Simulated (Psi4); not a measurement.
# BN2H5 (SMILES NBN): PBE0/6-311+G(d,p)

What is the vertical singlet–triplet gap of BN2H5 at PBE0/6-311+G**? Input form: a Python script.

The calculation is run with Psi4 1.11.

2 further runs of the same task are left out: 2 set aside as unsound or not needed.

## Step 1: The structure to begin with

BN2H5: 8 atoms, total charge 0, spin state singlet. As SMILES, `NBN`. The coordinates come from a PBE0-D4/def2-TZVP relaxation.

Bond lengths: N1–B2 1.409 Å, B2–N3 1.409 Å, N1–H4 1.005 Å, N1–H5 1.002 Å, B2–H6 1.200 Å, N3–H7 1.003 Å, N3–H8 1.005 Å. Angles: N1–B2–N3 122.9°, N1–B2–H6 118.5°, N3–B2–H6 118.5°, B2–N1–H4 124.5°, B2–N1–H5 121.9°, B2–N3–H7 121.9°, B2–N3–H8 124.5°, H4–N1–H5 113.6°, H7–N3–H8 113.6°.

## Step 2: Energy and forces at PBE0/6-311+G(d,p)

Contents of run.py:

```python
import psi4

psi4.set_memory(1600000000)
psi4.set_num_threads(1)
psi4.set_output_file('bh5n2.out', False)

mol = psi4.geometry("""
N     -1.83492407     0.97604354    -1.09811985
B      0.36698481     0.73056812     0.37889009
N      1.60286570    -1.59719652     0.75853607
H     -2.69626123    -0.46203804    -1.99063750
H     -2.69078103     2.64731733    -1.34869754
H      1.22775506     2.58627917     1.35682336
H      3.16850379    -1.73817009     1.81583783
H      1.02990074    -3.25089585     0.02192082
units au
symmetry c1
no_reorient
no_com
""")

options = {'basis': '6-311+G**', 'puream': True, 'e_convergence': 1e-09, 'd_convergence': 1e-08, 'scf_type': 'pk', 'dft_radial_points': 99, 'dft_spherical_points': 590}
psi4.set_options(options)

energy_value, wavefunction = psi4.gradient('pbe0', return_wfn=True)
psi4.oeprop(wavefunction, 'QUADRUPOLE', 'MULLIKEN_CHARGES', 'WIBERG_LOWDIN_INDICES', title='PBE0')
print('gradient / Eh bohr^-1')
print(energy_value.np.round(6))
print(f'energy = {wavefunction.energy():.10f} Eh')
```

Started as:

```sh
$ python run.py
```

bh5n2.out:

```text
[...]
  Running in c1 symmetry.
[...]
  Nuclear repulsion =   68.852594849825280
[...]
  Multiplicity = 1
[...]
  Nalpha       = 12
  Nbeta        = 12
[...]
    Number of basis functions: 96
[...]
   @RKS iter   1:  -136.85060260345890   -2.79984e-01   1.10350e-02 DIIS/ADIIS
[...]
   @RKS iter  11:  -137.32283093144733   -1.62004e-12   5.78615e-10 DIIS
[...]
    Orbital Energies [Eh]
    ---------------------
    Doubly Occupied:
       1A    -14.355031     2A    -14.355021     3A     -6.757434
       4A     -0.889922     5A     -0.859674     6A     -0.539235
       7A     -0.526042     8A     -0.500558     9A     -0.438493
      10A     -0.343807    11A     -0.325845    12A     -0.254312
[...]
  @RKS Final Energy:  -137.32283093144733
   => Energetics <=
    Nuclear Repulsion Energy =             68.8525948498252802
    One-Electron Energy =                -321.4010546688505201
    Two-Electron Energy =                 130.1539904738831126
    DFT Exchange-Correlation Energy =     -14.9283615863051775
    Empirical Dispersion Energy =           0.0000000000000000
    VV10 Nonlocal Energy =                  0.0000000000000000
    Total Energy =                       -137.3228309314473279
[...]
  -Total Gradient:
     Atom            X                  Y                   Z
    ------   -----------------  -----------------  -----------------
       1        0.001091161872    -0.000035555767     0.000749724951
       2       -0.001073064669    -0.002356335357    -0.001232088116
       3       -0.000657487309     0.001095616229    -0.000231768669
       4        0.000526598768     0.001064624207     0.000583913318
       5        0.000577749743    -0.001320692115     0.000130882654
       6        0.000154321204     0.000340287574     0.000178330926
       7       -0.001131377654     0.000005423598    -0.000782588261
       8        0.000512237599     0.001206935011     0.000603753081
[...]
 Multipole Moments:
 ------------------------------------------------------------------------------------
     Multipole            Electronic (a.u.)      Nuclear  (a.u.)        Total (a.u.)
 ------------------------------------------------------------------------------------
 L = 1.  Multiply by 2.5417464519 to convert [e a0] to [Debye]
 Dipole X            :         -0.4515922            0.2496328           -0.2019594
 Dipole Y            :          0.4774026           -0.9127377           -0.4353351
 Dipole Z            :          0.3981398           -0.6273890           -0.2292493
 Magnitude           :                                                    0.5318454
 L = 2.  Multiply by 1.3450342976 to convert [e a0^2] to [Debye ang]
 Quadrupole XX       :        -82.1785748           69.3438843          -12.8346905
 Quadrupole XY       :         39.1992704          -40.6746213           -1.4753509
[...]
```

Standard output:

```text
gradient / Eh bohr^-1
[[ 1.091e-03 -3.600e-05  7.500e-04]
 [-1.073e-03 -2.356e-03 -1.232e-03]
 [-6.570e-04  1.096e-03 -2.320e-04]
 [ 5.270e-04  1.065e-03  5.840e-04]
 [ 5.780e-04 -1.321e-03  1.310e-04]
 [ 1.540e-04  3.400e-04  1.780e-04]
 [-1.131e-03  5.000e-06 -7.830e-04]
 [ 5.120e-04  1.207e-03  6.040e-04]]
energy = -137.3228309314 Eh
```

Run time: 18 s. Hardware: 1 thread of Intel Xeon 6975P-C (Granite Rapids), shared host; peak memory 0.76 GiB.

## Step 3: The triplet, same level

Contents of bh5n2.py:

```python
import psi4

psi4.set_memory('1600 MB')
psi4.set_num_threads(1)
psi4.set_output_file('psi4.out', False)

geom = psi4.geometry("""
0 3
N
B 1 1.409065
N 2 1.409045 1 122.9219
H 1 1.004959 2 124.46727 3 0.0012
H 1 1.002429 4 113.64084 2 -179.99443
H 2 1.199838 3 118.5412 1 179.99827
H 3 1.002506 2 121.88451 6 0.0042
H 3 1.004826 7 113.64488 2 -179.99058
units angstrom
symmetry c1
""")

options = {'basis': '6-311+G**', 'reference': 'uks', 'puream': True, 'e_convergence': 1e-09, 'd_convergence': 1e-08, 'scf_type': 'pk', 'dft_radial_points': 99, 'dft_spherical_points': 590, 'maxiter': 200}
psi4.set_options(options)

e_tot, wfn = psi4.gradient('pbe0', molecule=geom, return_wfn=True)
print('gradient / Eh bohr^-1')
print(e_tot.np.round(6))
print(f'energy = {wfn.energy():.10f} Eh')
for k, v in sorted(psi4.core.scalar_variables().items()):
    print(f'{k:45s} {v:18.10f}')
```

Started as:

```sh
$ python bh5n2.py
```

psi4.out:

```text
[...]
  Running in c1 symmetry.
[...]
  Nuclear repulsion =   68.852588053507361
[...]
  Multiplicity = 3
[...]
  Nalpha       = 13
  Nbeta        = 11
[...]
    Number of basis functions: 96
[...]
   @UKS iter   1:  -136.68706163189904   -1.16444e-01   9.43730e-03 DIIS/ADIIS
[...]
   @UKS iter  14:  -137.11324966726443   -9.46443e-12   9.82663e-09 DIIS
[...]
   @S^2 Observed:                2.029393335E+00
[...]
    Orbital Energies [Eh]
    ---------------------
    Alpha Occupied:
       1A    -14.494379     2A    -14.494354     3A     -6.844431
       4A     -1.015251     5A     -0.987273     6A     -0.645755
       7A     -0.625400     8A     -0.604156     9A     -0.551956
      10A     -0.462563    11A     -0.418550    12A     -0.407367
      13A     -0.081301
    Alpha Virtual:
      14A     -0.026790    15A     -0.020548    16A     -0.004605
      17A      0.019095    18A      0.052247    19A      0.054051
      20A      0.079514    21A      0.099051    22A      0.100331
      23A      0.104232    24A      0.116641    25A      0.126409
[...]
  @UKS Final Energy:  -137.11324966726443
   => Energetics <=
    Nuclear Repulsion Energy =             68.8525880535073611
    One-Electron Energy =                -318.8276458393323765
    Two-Electron Energy =                 127.6492773085668517
    DFT Exchange-Correlation Energy =     -14.7874691900062540
    Empirical Dispersion Energy =           0.0000000000000000
    VV10 Nonlocal Energy =                  0.0000000000000000
    Total Energy =                       -137.1132496672644265
[...]
 Multipole Moments:
 ------------------------------------------------------------------------------------
     Multipole            Electronic (a.u.)      Nuclear  (a.u.)        Total (a.u.)
 ------------------------------------------------------------------------------------
 L = 1.  Multiply by 2.5417464519 to convert [e a0] to [Debye]
 Dipole X            :          0.0001910           -0.0002338           -0.0000427
 Dipole Y            :          1.4842711           -0.4684780            1.0157931
 Dipole Z            :          0.8079775           -0.2547841            0.5531935
 Magnitude           :                                                    1.1566584
[...]
  -Total Gradient:
     Atom            X                  Y                   Z
    ------   -----------------  -----------------  -----------------
       1        0.000001839937     0.008305145065    -0.011062025063
       2       -0.000003936659    -0.023672153684    -0.012878930236
       3        0.000003537929    -0.004888150260     0.012871014140
       4       -0.000001095127     0.018517734840     0.007882821510
       5        0.000000933017    -0.018928937243     0.010207123776
       6       -0.000000130229     0.005604464920     0.003043117485
       7        0.000000184352    -0.001711649487    -0.021356592936
       8       -0.000001333978     0.016773777944     0.011293596614
[...]
```

Standard output:

```text
gradient / Eh bohr^-1
[[ 2.0000e-06  8.3050e-03 -1.1062e-02]
 [-4.0000e-06 -2.3672e-02 -1.2879e-02]
 [ 4.0000e-06 -4.8880e-03  1.2871e-02]
 [-1.0000e-06  1.8518e-02  7.8830e-03]
 [ 1.0000e-06 -1.8929e-02  1.0207e-02]
 [-0.0000e+00  5.6040e-03  3.0430e-03]
 [ 0.0000e+00 -1.7120e-03 -2.1357e-02]
 [-1.0000e-06  1.6774e-02  1.1294e-02]]
energy = -137.1132496673 Eh
CURRENT ENERGY                                   -137.1132496673
CURRENT REFERENCE ENERGY                         -137.1132496673
DD SOLVATION ENERGY                                 0.0000000000
DFT FUNCTIONAL TOTAL ENERGY                      -137.1132496673
DFT TOTAL ENERGY                                 -137.1132496673
DFT VV10 ENERGY                                     0.0000000000
DFT XC ENERGY                                     -14.7874691900
GRID ELECTRONS ALPHA                               12.9999992906
GRID ELECTRONS BETA                                11.0000000521
GRID ELECTRONS TOTAL                               23.9999993428
NUCLEAR REPULSION ENERGY                           68.8525880535
ONE-ELECTRON ENERGY                              -318.8276458393
PCM POLARIZATION ENERGY                             0.0000000000
PE ENERGY                                           0.0000000000
SCF ITERATION ENERGY                             -137.1132496673
SCF ITERATIONS                                     14.0000000000
SCF TOTAL ENERGY                                 -137.1132496673
TWO-ELECTRON ENERGY                               127.6492773086
XC GRID RADIAL POINTS                              99.0000000000
XC GRID SPHERICAL POINTS                          590.0000000000
XC GRID TOTAL POINTS                           447550.0000000000
```

Run time: 29 s. Hardware: 1 thread of Intel Xeon 6975P-C (Granite Rapids), shared host; peak memory 0.76 GiB.

## Step 4: Outcome

Level: PBE0/6-311+G**.

| quantity | value |
| --- | --- |
| singlet: total energy | -137.32283 Eh |
| singlet: dipole moment | 1.35 D |
| singlet: HOMO energy | -6.92 eV |
| singlet: LUMO energy | 0.15 eV |
| singlet: HOMO–LUMO gap | 7.07 eV |
| singlet: largest force on an atom | 0.147 eV/Å |
| triplet: total energy | -137.11325 Eh |
| triplet: dipole moment | 2.94 D |
| triplet: HOMO energy (highest over α and β) | -2.21 eV |
| triplet: ⟨S²⟩ | 2.029 |
| triplet: largest force on an atom | 1.386 eV/Å |
| vertical energy of the triplet above the singlet | 5.703 eV |

**Reading.** At this shape the triplet lies 5.70 eV (132 kcal/mol) above the singlet. Mulliken charges (singlet) run from -0.66 on N1 to +0.36 on B2; in a basis this large or diffuse they mean little.
